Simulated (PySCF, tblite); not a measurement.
# C₇H₆BFO₂: Lewis adducts, NMR shifts, part 2 of 4

tblite 0.8.0 and PySCF 2.14.0. Atoms count from 0. Earlier steps stand in the parts before.

### 10 Optimising the geometry with GFN2-xTB

This step treats C₇H₆BF₂O₂−, `O[B-]1(F)OCc2cccc(F)c21`.

Job settings and geometry (Å):

```
{"job": {"kind": "relax", "xc": "GFN2-xTB", "basis": "xTB"}, "charge": -1, "multiplicity": 1}
O     -2.569600     1.925800    -0.304500
B     -1.870400     0.815500    -0.143400
O     -2.456400    -0.413600     0.066400
C     -1.528400    -1.428100     0.194400
C     -0.168500    -0.809500     0.132100
C      1.081900    -1.400500     0.194800
C      2.217600    -0.574900     0.070800
C      2.108300     0.808300    -0.111700
C      0.834900     1.343500    -0.195000
F      0.685600     2.670500    -0.378800
C     -0.324700     0.568600    -0.086900
H     -2.047000     2.706700    -0.415000
H     -1.691900    -1.938700     1.204100
H     -1.674400    -2.200800    -0.582600
H      1.199200    -2.457300     0.358900
H      3.209100    -1.018800     0.163100
H      2.976200     1.446200    -0.208100
F     -2.119100     0.921700     1.328800
```

What it wrote:

```text
step      E/eV     max force
  0   -1009.38001    8.531
  1   -1011.27708    3.868
  2   -1012.00339    2.601
  3   -1012.30379    0.991
  4   -1012.38388    0.868
  5   -1012.44128    0.469
  6   -1012.46440    0.518
  7   -1012.48118    0.356
  8   -1012.49270    0.244
  9   -1012.49801    0.144
 10   -1012.50085    0.134
 11   -1012.50389    0.143
 12   -1012.50767    0.164
 13   -1012.51148    0.138
 14   -1012.51496    0.125
 15   -1012.51892    0.178
 16   -1012.52453    0.207
 17   -1012.53172    0.225
 18   -1012.53854    0.203
 19   -1012.54336    0.192
 20   -1012.54668    0.176
 21   -1012.55002    0.164
 22   -1012.55294    0.241
 23   -1012.55667    0.215
 24   -1012.55995    0.153
 25   -1012.56384    0.165
 26   -1012.56630    0.148
 27   -1012.57001    0.233
 28   -1012.57249    0.231
 29   -1012.57492    0.252
 30   -1012.57757    0.134
 31   -1012.58054    0.102
 32   -1012.58171    0.102
 33   -1012.58298    0.092
 34   -1012.58377    0.069
 35   -1012.58447    0.132
 36   -1012.58508    0.064
 37   -1012.58554    0.061
 38   -1012.58618    0.065
 39   -1012.58670    0.077
 40   -1012.58743    0.074
 41   -1012.58804    0.053
 42   -1012.58855    0.078
 43   -1012.58883    0.109
 44   -1012.58914    0.125
 45   -1012.58947    0.054
 46   -1012.58987    0.027
 47   -1012.59017    0.045
 48   -1012.59047    0.051
 49   -1012.59074    0.059
 50   -1012.59102    0.047
 51   -1012.59123    0.064
 52   -1012.59149    0.051
 53   -1012.59172    0.130
 54   -1012.59211    0.064
 55   -1012.59265    0.065
 56   -1012.59335    0.110
 57   -1012.59422    0.128
 58   -1012.59254    0.557
 59   -1012.59623    0.089
 60   -1012.59723    0.062
 61   -1012.59460    0.708
 62   -1012.59868    0.058
 63   -1012.59925    0.080
 64   -1012.59822    0.597
 65   -1012.60051    0.126
 66   -1012.60107    0.148
 67   -1012.60183    0.467
 68   -1012.60326    0.151
 69   -1012.60402    0.111
 70   -1012.60644    0.205
 71   -1012.60789    0.077
 72   -1012.60958    0.199
 73   -1012.61098    0.196
 74   -1012.61201    0.093
 75   -1012.61342    0.171
 76   -1012.61590    0.200
 77   -1012.61792    0.142
 78   -1012.62017    0.102
 79   -1012.62202    0.060
 80   -1012.62322    0.162
 81   -1012.62373    0.237
 82   -1012.62493    0.059
 83   -1012.62556    0.073
 84   -1012.62600    0.063
 85   -1012.62633    0.052
 86   -1012.62667    0.050
 87   -1012.62692    0.051
 88   -1012.62710    0.060
 89   -1012.62728    0.036
 90   -1012.62749    0.049
 91   -1012.62768    0.030
 92   -1012.62785    0.028
 93   -1012.62801    0.026
 94   -1012.62817    0.024
 95   -1012.62831    0.028
 96   -1012.62842    0.028
 97   -1012.62853    0.028
 98   -1012.62866    0.025
 99   -1012.62877    0.020
100   -1012.62887    0.025
101   -1012.62895    0.026
102   -1012.62904    0.025
103   -1012.62914    0.025
104   -1012.62925    0.028
105   -1012.62937    0.025
106   -1012.62948    0.035
107   -1012.62960    0.042
108   -1012.62970    0.043
109   -1012.62981    0.041
110   -1012.62992    0.036
111   -1012.63005    0.031
112   -1012.63017    0.029
113   -1012.63027    0.028
114   -1012.63035    0.031
115   -1012.63042    0.031
116   -1012.63049    0.032
117   -1012.63056    0.027
118   -1012.63064    0.025
119   -1012.63073    0.025
120   -1012.63085    0.024
121   -1012.63100    0.026
122   -1012.63111    0.021
123   -1012.63117    0.019
124   -1012.63122    0.021
125   -1012.63125    0.018
126   -1012.63126    0.012
127   -1012.63127    0.008
```

The steps of the relaxation: (not every step is listed)

```tsv
step	energy from step 0 (eV)	largest force (eV/Å)
0	0.0000	8.5311
1	-1.8971	3.8682
2	-2.6234	2.6007
3	-2.9238	0.9907
4	-3.0039	0.8682
5	-3.0613	0.4688
6	-3.0844	0.5184
7	-3.1012	0.3562
8	-3.1127	0.2436
19	-3.1634	0.1917
30	-3.1976	0.1338
41	-3.2080	0.0535
52	-3.2115	0.0510
63	-3.2192	0.0804
74	-3.2320	0.0930
85	-3.2463	0.0516
96	-3.2484	0.0277
107	-3.2496	0.0418
118	-3.2506	0.0251
122	-3.2511	0.0215
123	-3.2512	0.0191
124	-3.2512	0.0205
125	-3.2512	0.0183
126	-3.2513	0.0119
127	-3.2513	0.0082
```

Distances of close pairs at the start and the end, largest changes first:

```tsv
bond	before (Å)	after (Å)	change (Å)
B1–O2	1.378	1.520	+0.143
O0–B1	1.322	1.441	+0.119
B1–C10	1.566	1.633	+0.067
B1–F17	1.497	1.441	-0.056
C3–H12	1.143	1.109	-0.034
C5–C6	1.410	1.386	-0.024
C8–C10	1.399	1.380	-0.019
C6–C7	1.399	1.384	-0.015
```

The final coordinates are the input of the step that follows.

### 11 Infrared spectrum with GFN2-xTB

Job settings and geometry (Å):

```
{"job": {"kind": "ir", "xc": "GFN2-xTB", "basis": "xTB"}, "charge": -1, "multiplicity": 1}
O     -2.301979     1.842867    -0.862220
B     -1.811455     1.021447     0.215091
O     -2.450037    -0.358358     0.227836
C     -1.499733    -1.362738     0.231747
C     -0.132581    -0.746244     0.127215
C      1.076297    -1.415874     0.065906
C      2.246518    -0.679189    -0.024079
C      2.194048     0.703993    -0.049221
C      0.962399     1.339020     0.016540
F      0.981127     2.700745    -0.007715
C     -0.226161     0.643575     0.104429
H     -3.220038     2.036235    -0.680489
H     -1.572496    -1.962555     1.162188
H     -1.676217    -2.057235    -0.613890
H      1.109803    -2.498478     0.088133
H      3.205322    -1.180693    -0.074057
H      3.097600     1.294707    -0.117446
F     -2.120143     1.643504     1.477579
```

What it wrote:

```text
mode    cm-1     km/mol
  1      42.7      1.32
  2      89.2      0.41
  3     148.7      2.31
  4     171.5      5.26
  5     209.8      1.38
  6     219.5     76.42
  7     292.8     12.58
  8     311.5     32.25
  9     379.2      3.77
 10     395.6     27.70
 11     445.0      1.53
 12     490.9     16.98
 13     504.0      5.98
 14     512.7      2.56
 15     517.6      2.00
 16     590.8      6.77
 17     612.4      5.44
 18     668.6      2.98
 19     739.4    210.10
 20     760.0     47.95
 21     785.0     37.12
 22     813.7    203.38
 23     870.3      0.31
 24     903.6      5.27
 25     935.7    416.58
 26     979.5     11.05
 27     984.7     49.45
 28    1040.3     73.51
 29    1092.5      8.33
 30    1117.1    107.26
 31    1151.4    167.87
 32    1179.6     11.41
 33    1190.0      1.61
 34    1210.5     84.03
 35    1248.3     16.45
 36    1291.9     23.45
 37    1343.8     16.97
 38    1431.7     15.99
 39    1451.5     49.83
 40    1480.5      8.82
 41    1585.1     65.94
 42    1596.7     17.13
 43    2697.2    158.97
 44    2766.0    156.47
 45    3026.0     34.38
 46    3040.0    144.30
 47    3062.2     99.02
 48    3669.6      3.16
ZPE 311.305  H(298)-E 341.705  G(298)-E 217.736 kJ/mol  S 415.80 J/(mol K)
```

Which atoms move in the most intense modes:

```tsv
cm⁻¹	km/mol	atoms
739	210.1	B1 63 %, O2 14 %
814	203.4	B1 60 %, F17 14 %, H11 13 %
936	416.6	B1 57 %, O0 26 %
1117	107.3	O2 22 %, C3 22 %, H16 15 %, H14 14 %
1151	167.9	B1 25 %, C10 17 %, H14 17 %, H11 14 %
2697	159.0	H12 55 %, H13 37 %
2766	156.5	H13 57 %, H12 39 %
3040	144.3	H15 43 %, H14 41 %
```

### 12 Relaxing the molecule at PBE0-D3(BJ)/ma-def2-SVP

This step treats C7H6BF2O2−, `O[B-]1(F)OCc2cccc(F)c21`.

Settings changed since step 11:

```diff
@@ -1,2 +1,2 @@
-{"job": {"kind": "ir", "xc": "GFN2-xTB", "basis": "xTB"}, "charge": -1, "multiplicity": 1}
+{"job": {"xc": "PBE0", "basis": "ma-def2-SVP", "d3": "d3bj", "grid": 1, "kind": "geom"}, "charge": -1, "multiplicity": 1}
 O     -2.301979     1.842867    -0.862220
```

What it wrote:

```text
step   0  E = -644.41281563  max force = 0.011091
step   1  E = -644.41419604  max force = 0.003649
step   2  E = -644.41437305  max force = 0.001595
step   3  E = -644.41439841  max force = 0.001601
step   4  E = -644.41442754  max force = 0.001160
step   5  E = -644.41445047  max force = 0.000783
step   6  E = -644.41447414  max force = 0.000776
step   7  E = -644.41447168  max force = 0.001521
step   8  E = -644.41449033  max force = 0.000855
step   9  E = -644.41449629  max force = 0.000609
step  10  E = -644.41449953  max force = 0.000318
optimisation converged
```

Wall time 6.1 min (1 thread of Arm Neoverse V1, shared host); peak memory 1.3 GiB.

Relaxation path:

```tsv
step	energy from step 0 (eV)	largest force component (eV/Å)
0	0.0000	0.5703
1	-0.0376	0.1876
2	-0.0424	0.0820
3	-0.0431	0.0823
4	-0.0439	0.0596
5	-0.0445	0.0403
6	-0.0451	0.0399
7	-0.0451	0.0782
8	-0.0456	0.0440
9	-0.0457	0.0313
10	-0.0458	0.0164
```

Distances of close pairs at the start and the end, largest changes first:

```tsv
bond	before (Å)	after (Å)	change (Å)
B1–O2	1.520	1.494	-0.026
C6–C7	1.384	1.398	+0.013
C4–C5	1.383	1.396	+0.013
C8–F9	1.362	1.350	-0.012
C5–H14	1.083	1.095	+0.012
C6–H15	1.083	1.094	+0.011
C7–H16	1.082	1.093	+0.011
C5–C6	1.386	1.396	+0.010
```

The end geometry stands in the next job.

```tsv
at the end point	value
point group (found at 0.08 Å tolerance)	C1
rotational constants (GHz, main isotopes)	1.398, 0.887, 0.610
```

### 13 Single point (C7H6BF2O2−): wB97X-D3(BJ)/ma-def2-SVP

Geometry: PBE0-D3(BJ)/ma-def2-SVP.

Job settings and geometry (Å):

```
{"job": {"kind": "sp", "xc": "wB97X", "basis": "ma-def2-SVP", "d3": "d3bj", "grid": 2}, "charge": -1, "multiplicity": 1}
O     -2.341603     1.837252    -0.886745
B     -1.880444     0.919635     0.123317
O     -2.410385    -0.464761    -0.063205
C     -1.445012    -1.442521     0.059480
C     -0.095197    -0.763770     0.078161
C      1.161840    -1.371080     0.089745
C      2.298808    -0.561228     0.111852
C      2.166200     0.830057     0.126800
C      0.887775     1.387978     0.119900
F      0.811910     2.735848     0.146041
C     -0.269430     0.624797     0.092572
H     -3.259995     2.043746    -0.697071
H     -1.571478    -2.040943     0.992045
H     -1.500370    -2.170937    -0.779681
H      1.259663    -2.461747     0.078030
H      3.297445    -1.008635     0.116060
H      3.040528     1.485228     0.144215
F     -2.292050     1.387100     1.424871
```

What it wrote:

```text
coarse grid: 16752 points
cycle   1  E = -644.9366021787  dE =  2.485e+00  |g| = 1.071e+00  |ddm| = 1.312e+01
cycle   2  E = -644.9673600955  dE = -3.076e-02  |g| = 1.113e+00  |ddm| = 1.366e+01
cycle   3  E = -645.1798924856  dE = -2.125e-01  |g| = 6.811e-02  |ddm| = 8.147e+00
cycle   4  E = -645.1809817212  dE = -1.089e-03  |g| = 3.798e-02  |ddm| = 5.605e-01
cycle   5  E = -645.1813002314  dE = -3.185e-04  |g| = 1.289e-02  |ddm| = 4.022e-01
cycle   6  E = -645.1813362146  dE = -3.598e-05  |g| = 3.006e-03  |ddm| = 7.502e-02
cycle   7  E = -645.1813393759  dE = -3.161e-06  |g| = 9.238e-04  |ddm| = 1.810e-02
final grid: 167520 points
cycle   8  E = -645.2800830247  dE = -4.307e-05  |g| = 7.791e-03  |ddm| = 1.914e-01
cycle   9  E = -645.2800820521  dE =  9.726e-07  |g| = 8.489e-03  |ddm| = 4.646e-02
cycle  10  E = -645.2800936911  dE = -1.164e-05  |g| = 4.100e-04  |ddm| = 2.250e-02
cycle  11  E = -645.2800937459  dE = -5.476e-08  |g| = 2.166e-04  |ddm| = 5.689e-03
cycle  12  E = -645.2800937607  dE = -1.479e-08  |g| = 6.078e-05  |ddm| = 1.582e-03
cycle  13  E = -645.2800937625  dE = -1.814e-09  |g| = 2.920e-05  |ddm| = 2.889e-04
converged SCF energy = -645.2800937625
```

Run time: 28 s. Hardware: 1 thread of Arm Neoverse V1, shared host; peak memory 1.2 GiB.

### 14 Relaxing the molecule with GFN2-xTB

This step treats C7H6BClFO2−, `O[B-]1(Cl)OCc2cccc(F)c21`.

Job settings and geometry (Å):

```
{"job": {"kind": "relax", "xc": "GFN2-xTB", "basis": "xTB"}, "charge": -1, "multiplicity": 1}
O     -2.569600     1.925800    -0.304500
B     -1.870400     0.815500    -0.143400
O     -2.456400    -0.413600     0.066400
C     -1.528400    -1.428100     0.194400
C     -0.168500    -0.809500     0.132100
C      1.081900    -1.400500     0.194800
C      2.217600    -0.574900     0.070800
C      2.108300     0.808300    -0.111700
C      0.834900     1.343500    -0.195000
F      0.685600     2.670500    -0.378800
C     -0.324700     0.568600    -0.086900
H     -2.047000     2.706700    -0.415000
H     -1.691900    -1.938700     1.204100
H     -1.674400    -2.200800    -0.582600
H      1.199200    -2.457300     0.358900
H      3.209100    -1.018800     0.163100
H      2.976200     1.446200    -0.208100
Cl    -2.200800     0.962000     1.792500
```

What it wrote:

```text
step      E/eV     max force
  0   -1005.37571    7.159
  1   -1006.62578    3.315
  2   -1007.24256    1.806
  3   -1007.49705    0.939
  4   -1007.58072    0.748
  5   -1007.63128    0.526
  6   -1007.65590    0.465
  7   -1007.67258    0.349
  8   -1007.68320    0.222
  9   -1007.68770    0.159
 10   -1007.69053    0.130
 11   -1007.69325    0.125
 12   -1007.69609    0.142
 13   -1007.69834    0.111
 14   -1007.69989    0.091
 15   -1007.70123    0.091
 16   -1007.70273    0.096
 17   -1007.70428    0.104
 18   -1007.70548    0.089
 19   -1007.70626    0.069
 20   -1007.70698    0.072
 21   -1007.70794    0.083
 22   -1007.70917    0.102
 23   -1007.71044    0.099
 24   -1007.71163    0.097
 25   -1007.71278    0.079
 26   -1007.71383    0.076
 27   -1007.71462    0.060
 28   -1007.71516    0.046
 29   -1007.71558    0.047
 30   -1007.71598    0.041
 31   -1007.71628    0.041
 32   -1007.71648    0.028
 33   -1007.71662    0.027
 34   -1007.71677    0.032
 35   -1007.71691    0.036
 36   -1007.71705    0.041
 37   -1007.71720    0.035
 38   -1007.71736    0.041
 39   -1007.71750    0.041
 40   -1007.71761    0.023
 41   -1007.71768    0.022
 42   -1007.71774    0.020
 43   -1007.71780    0.025
 44   -1007.71786    0.022
 45   -1007.71791    0.021
 46   -1007.71795    0.016
 47   -1007.71801    0.022
 48   -1007.71806    0.019
 49   -1007.71810    0.018
 50   -1007.71815    0.017
 51   -1007.71820    0.021
 52   -1007.71826    0.024
 53   -1007.71831    0.017
 54   -1007.71836    0.016
 55   -1007.71840    0.014
 56   -1007.71845    0.019
 57   -1007.71849    0.016
 58   -1007.71851    0.011
 59   -1007.71853    0.010
 60   -1007.71855    0.015
 61   -1007.71857    0.017
 62   -1007.71860    0.013
 63   -1007.71861    0.009
```

The steps of the relaxation: (not every step is listed)

```tsv
step	energy from step 0 (eV)	largest force (eV/Å)
0	0.0000	7.1591
1	-1.2501	3.3153
2	-1.8668	1.8059
3	-2.1213	0.9388
4	-2.2050	0.7475
5	-2.2556	0.5255
6	-2.2802	0.4654
7	-2.2969	0.3492
8	-2.3075	0.2216
13	-2.3226	0.1113
18	-2.3298	0.0887
23	-2.3347	0.0987
28	-2.3394	0.0461
33	-2.3409	0.0270
38	-2.3416	0.0409
43	-2.3421	0.0251
48	-2.3424	0.0193
53	-2.3426	0.0170
58	-2.3428	0.0114
59	-2.3428	0.0105
60	-2.3428	0.0153
61	-2.3429	0.0168
62	-2.3429	0.0127
63	-2.3429	0.0086
```

Distances of close pairs at the start and the end, largest changes first:

```tsv
bond	before (Å)	after (Å)	change (Å)
B1–Cl17	1.969	2.076	+0.107
O0–B1	1.322	1.400	+0.078
B1–O2	1.378	1.436	+0.058
B1–C10	1.566	1.622	+0.056
C3–H12	1.143	1.104	-0.039
C5–C6	1.410	1.387	-0.022
C8–C10	1.399	1.380	-0.019
C8–F9	1.348	1.365	+0.017
```

The end geometry stands in the next job.

### 15 Vibrational analysis with GFN2-xTB

Job settings and geometry (Å):

```
{"job": {"kind": "ir", "xc": "GFN2-xTB", "basis": "xTB"}, "charge": -1, "multiplicity": 1}
O     -2.589181     1.829087    -0.650845
B     -1.926199     0.823219     0.062992
O     -2.477792    -0.494070    -0.088387
C     -1.506925    -1.464688     0.172410
C     -0.159196    -0.801901     0.099490
C      1.085721    -1.399146     0.139218
C      2.214527    -0.597371     0.055224
C      2.089147     0.775782    -0.072059
C      0.823571     1.338583    -0.103911
F      0.745192     2.693035    -0.256033
C     -0.324721     0.578750    -0.014627
H     -2.200130     2.680474    -0.454442
H     -1.658660    -1.890113     1.180124
H     -1.607974    -2.279749    -0.561144
H      1.182354    -2.473347     0.231861
H      3.200199    -1.043537     0.082095
H      2.960444     1.411640    -0.144618
Cl    -2.069771     1.318375     2.073836
```

What it wrote:

```text
mode    cm-1     km/mol
  1      55.6      1.36
  2      77.7      2.58
  3     139.3      3.50
  4     164.5      4.89
  5     209.3      2.14
  6     224.5      8.69
  7     235.9     37.46
  8     276.3     26.99
  9     337.0     32.39
 10     352.4     77.16
 11     409.2     64.20
 12     444.2     15.96
 13     481.4     15.94
 14     514.3      2.42
 15     515.8      5.75
 16     537.8    120.02
 17     600.5     28.32
 18     631.2     45.08
 19     677.2     44.23
 20     760.5     11.35
 21     786.4     13.63
 22     844.2    143.19
 23     873.4      1.31
 24     904.5      0.02
 25     970.9     20.85
 26     986.6     32.25
 27    1015.7    208.35
 28    1071.2     61.27
 29    1086.0    221.80
 30    1116.4     33.63
 31    1152.8    194.94
 32    1178.9      9.58
 33    1181.3     20.60
 34    1212.0     85.45
 35    1246.2      6.73
 36    1284.7     16.52
 37    1346.0      9.77
 38    1427.8      6.92
 39    1451.2     47.23
 40    1463.0      1.89
 41    1584.2     48.05
 42    1599.1     10.16
 43    2787.1     79.29
 44    2845.2    115.04
 45    3038.6     28.58
 46    3051.8    122.52
 47    3070.9     90.18
 48    3652.2      4.04
ZPE 310.268  H(298)-E 341.655  G(298)-E 214.985 kJ/mol  S 424.85 J/(mol K)
```

The strongest bands and the atoms that carry them (share of the mass-weighted mode):

```tsv
cm⁻¹	km/mol	atoms
538	120.0	B1 27 %, C7 12 %, C10 12 %, C6 12 %
844	143.2	B1 38 %, O2 31 %, H11 20 %
1016	208.3	C10 17 %, B1 16 %, H11 15 %, O0 15 %
1086	221.8	O2 30 %, C3 30 %, H11 18 %
1153	194.9	B1 42 %, C10 14 %
2845	115.0	H13 78 %, H12 18 %
3052	122.5	H15 45 %, H14 37 %, H16 10 %
3071	90.2	H16 81 %
```

### 16 Relaxing the molecule at PBE0-D3(BJ)/ma-def2-SVP

This step treats C7H6BClFO2−, `O[B-]1(Cl)OCc2cccc(F)c21`.

Settings changed since step 15:

```diff
@@ -1,2 +1,2 @@
-{"job": {"kind": "ir", "xc": "GFN2-xTB", "basis": "xTB"}, "charge": -1, "multiplicity": 1}
+{"job": {"xc": "PBE0", "basis": "ma-def2-SVP", "d3": "d3bj", "grid": 1, "kind": "geom"}, "charge": -1, "multiplicity": 1}
 O     -2.589181     1.829087    -0.650845
```

What it wrote:

```text
step   0  E = -1004.64902984  max force = 0.008918
step   1  E = -1004.65098164  max force = 0.002531
step   2  E = -1004.65115844  max force = 0.000516
step   3  E = -1004.65118772  max force = 0.000491
step   4  E = -1004.65115372  max force = 0.000632
step   5  E = -1004.65116570  max force = 0.000561
step   6  E = -1004.65121643  max force = 0.000988
step   7  E = -1004.65125291  max force = 0.000550
step   8  E = -1004.65126813  max force = 0.000126
step   9  E = -1004.65127224  max force = 0.000058
optimisation converged
```

Run time: 6.3 min. Hardware: 1 thread of Arm Neoverse V1, shared host; peak memory 1.4 GiB.

The steps of the relaxation:

```tsv
step	energy from step 0 (eV)	largest force component (eV/Å)
0	0.0000	0.4586
1	-0.0531	0.1301
2	-0.0579	0.0265
3	-0.0587	0.0252
4	-0.0578	0.0325
5	-0.0581	0.0288
6	-0.0595	0.0508
7	-0.0605	0.0283
8	-0.0609	0.0065
9	-0.0610	0.0030
```

Distances of close pairs at the start and the end, largest changes first:

```tsv
bond	before (Å)	after (Å)	change (Å)
C8–F9	1.365	1.351	-0.014
C4–C5	1.381	1.394	+0.013
C6–C7	1.385	1.398	+0.013
C5–H14	1.083	1.095	+0.012
C6–H15	1.082	1.094	+0.012
C7–H16	1.081	1.092	+0.011
O0–B1	1.400	1.411	+0.010
C5–C6	1.387	1.397	+0.010
```

The final coordinates are the input of the step that follows.

```tsv
at the end point	value
point group (found at 0.08 Å tolerance)	C1
rotational constants (GHz, main isotopes)	1.170, 0.715, 0.558
```

### 17 Single point (C7H6BClFO2−): wB97X-D3(BJ)/ma-def2-SVP

Geometry: PBE0-D3(BJ)/ma-def2-SVP.

Job settings and geometry (Å):

```
{"job": {"kind": "sp", "xc": "wB97X", "basis": "ma-def2-SVP", "d3": "d3bj", "grid": 2}, "charge": -1, "multiplicity": 1}
O     -2.719293     1.656306    -0.543026
B     -1.936437     0.776377     0.233602
O     -2.433729    -0.568507     0.239057
C     -1.420745    -1.492280     0.473350
C     -0.112645    -0.808897     0.157563
C      1.158382    -1.372762     0.052190
C      2.239523    -0.536120    -0.235472
C      2.041588     0.836685    -0.408794
C      0.753318     1.352680    -0.285921
F      0.598405     2.683800    -0.456495
C     -0.347419     0.561473    -0.004175
H     -2.537206     2.557221    -0.266804
H     -1.421154    -1.819376     1.535735
H     -1.574855    -2.398353    -0.145258
H      1.312207    -2.448271     0.186377
H      3.247207    -0.950862    -0.332019
H      2.872686     1.507879    -0.637438
Cl    -1.987260     1.518141     2.180882
```

What it wrote:

```text
coarse grid: 17296 points
cycle   1  E = -1005.2247264240  dE =  2.477e+00  |g| = 9.768e-01  |ddm| = 1.383e+01
cycle   2  E = -1005.2643996500  dE = -3.967e-02  |g| = 9.952e-01  |ddm| = 7.923e+00
cycle   3  E = -1005.4387169763  dE = -1.743e-01  |g| = 9.375e-02  |ddm| = 6.153e+00
cycle   4  E = -1005.4406896433  dE = -1.973e-03  |g| = 3.653e-02  |ddm| = 5.491e-01
cycle   5  E = -1005.4410617908  dE = -3.721e-04  |g| = 9.761e-03  |ddm| = 4.670e-01
cycle   6  E = -1005.4410861884  dE = -2.440e-05  |g| = 3.612e-03  |ddm| = 8.571e-02
cycle   7  E = -1005.4410909233  dE = -4.735e-06  |g| = 1.172e-03  |ddm| = 3.524e-02
final grid: 167664 points
cycle   8  E = -1005.5727133264  dE = -3.428e-05  |g| = 6.307e-03  |ddm| = 1.714e-01
cycle   9  E = -1005.5727136912  dE = -3.647e-07  |g| = 6.502e-03  |ddm| = 4.992e-02
cycle  10  E = -1005.5727211103  dE = -7.419e-06  |g| = 4.315e-04  |ddm| = 2.604e-02
cycle  11  E = -1005.5727211687  dE = -5.838e-08  |g| = 1.747e-04  |ddm| = 4.026e-03
cycle  12  E = -1005.5727211826  dE = -1.396e-08  |g| = 6.157e-05  |ddm| = 1.584e-03
cycle  13  E = -1005.5727211846  dE = -1.958e-09  |g| = 3.212e-05  |ddm| = 5.136e-04
converged SCF energy = -1005.5727211846
```

Run time: 31 s. Hardware: 1 thread of Arm Neoverse V1, shared host; peak memory 1.2 GiB.

(Part 2 of 4 ends here.)
